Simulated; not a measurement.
# Vertical ionisation from total energies

System: trimethyl amine (C₃H₉N), singlet, at a GFN2-xTB geometry. Level: SVWN5/6-31G*. Sums are taken with unrounded values, so a last digit can differ.

Total energies at one geometry, open shells unrestricted:

| state | E (Eh) |
|---|---|
| charge +0, multiplicity 1 | -172.87038 |
| charge +1, multiplicity 2 | -172.56957 |
| charge +0, multiplicity 3 | -172.63611 |

Work out the vertical ionisation energy, the singlet-triplet gap.

IP = E(+1) - E(0) = 0.30081 Eh × 27.2114 eV/Eh = 8.19 eV. The triplet lies 0.23427 Eh = 6.37 eV above the singlet. All are values of this method in this basis, for the states on which the SCF converged; none is measured.
